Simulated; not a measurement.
Gas-phase electronic energies from the program, PBE0-D4/def2-TZVP geometries. CCSD(T)/CBS adds triple-zeta CCSD(T) − MP2 to the extrapolated MP2 energy (def2 sets, frozen cores). This one scheme is used for every species. DFT in def2-TZVPP. One conformer a species, not always the lowest.

Reaction (substitution at a C–S bond): `C#CSCN` + H–F → `NCF` + `C#CS`

`C#CSCN`:

```xyz
10

C     0.013    2.346   -0.716
C    -0.277    1.570    0.161
S    -0.651    0.494    1.385
C    -0.505   -1.095    0.415
N     0.746   -1.369   -0.188
H     0.249    3.045   -1.484
H    -0.757   -1.853    1.158
H    -1.292   -1.062   -0.338
H     0.979   -0.671   -0.884
H     1.495   -1.406    0.490
```

H–F:

Cartesian coordinates in Å:
```
F -0.380 -0.109 0.235
H 0.380 0.109 -0.235
```

`NCF`:

```xyz
7

N     0.061    0.280    0.846
C     0.224   -0.173   -0.471
F    -0.986   -0.326   -1.170
H    -0.357    1.198    0.895
H    -0.463   -0.365    1.420
H     0.818    0.540   -1.045
H     0.703   -1.155   -0.476
```

`C#CS`:

```xyz
5

C     1.205    0.075   -0.326
C     0.087   -0.190    0.033
S    -1.426   -0.692    0.560
H     2.189    0.323   -0.646
H    -2.055    0.484    0.380
```

```json
{"species": "`C#CSCN`", "BLYP-D4 energy (Eh)": "-570.22573"}
{"species": "H–F", "BLYP-D4 energy (Eh)": "-100.48156"}
{"species": "`NCF`", "BLYP-D4 energy (Eh)": "-195.15058"}
{"species": "`C#CS`", "BLYP-D4 energy (Eh)": "-475.54833"}
```

Work out ΔE.

ΔE = (-195.15058) + (-475.54833) − (-570.22573) − (-100.48156) = 0.00838 Eh = +5.3 kcal/mol. CCSD(T)/CBS gives +7.3 kcal/mol.

What do rigid-rotor, harmonic-oscillator terms from PBE0-D4/def2-TZVP frequencies (298.15 K, 1 bar) make of the CCSD(T)/CBS value? (An estimate is asked.)

The program gave: ΔZPE = +0.1 kcal/mol, ΔH = +6.7 kcal/mol, ΔS = 20 J/(mol·K), ΔG = +5.3 kcal/mol.

Largest T1 diagnostic among the species: 0.013.

The D4 term adds +2.7 kcal/mol with B3LYP and +1.5 kcal/mol with PBE0; it sums over pairs of atoms, weighted by their polarisabilities, and B3LYP, whose exchange is more repulsive, gets the larger term. In def2-TZVPP, CCSD(T) changes the Hartree–Fock value by +7.1 kcal/mol (the triples alone add +1.4 kcal/mol) and MP2 changes it by +10.2 kcal/mol. At CCSD(T), def2-SVP lies −6.1 kcal/mol from the extrapolated value and def2-TZVPP −1.4 kcal/mol.

B3LYP here is the variant with VWN-RPA as its local correlation; programs differ in this.

Wall times of runs on species here (2 to 10 atoms): CCSD(T)/def2-SVP single point (4 runs), 0.15 to 4.4 s each; BLYP-D4/def2-TZVPP single point (4 runs), 0.15 to 2.6 s each; PBE0-D4/def2-TZVPP single point (4 runs), 0.15 to 3 s each; PBE0-D4/def2-TZVP relaxation (4 runs), 0.76 to 34 s each; CCSD(T)/def2-TZVPP single point (4 runs), 0.25 to 82 s each; PBE0-D4/def2-TZVP vibrational analysis (4 runs), 1.2 s to 2.4 min each. They ran on 2 to 4 threads of Arm Neoverse V2 (where recorded). Some hosts were shared, so the times are rough. The program was a development build.
